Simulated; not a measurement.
## Cohesive energy of chalcopyrite CuGaS2 at several levels of theory

No measured value is used here.

**Question.** Put these levels in order of the cohesive energy that they give for chalcopyrite CuGaS2, smallest first: PBE, rVV10, r²SCAN+rVV10.

**Answer.** PBE (3.65 eV/atom), rVV10 (3.78 eV/atom), r²SCAN+rVV10 (4.04 eV/atom)

Unless a cell is named, each level is at its own relaxed cell (PBE 19.18, rVV10 19.41, r²SCAN+rVV10 18.38 Å³/atom).

Each level is taken at its own relaxed cell. Cutoffs differ between the levels. The program's density-functional and Hartree–Fock values are scalar-relativistic unless marked +SOC, with PAW data made under PBE.
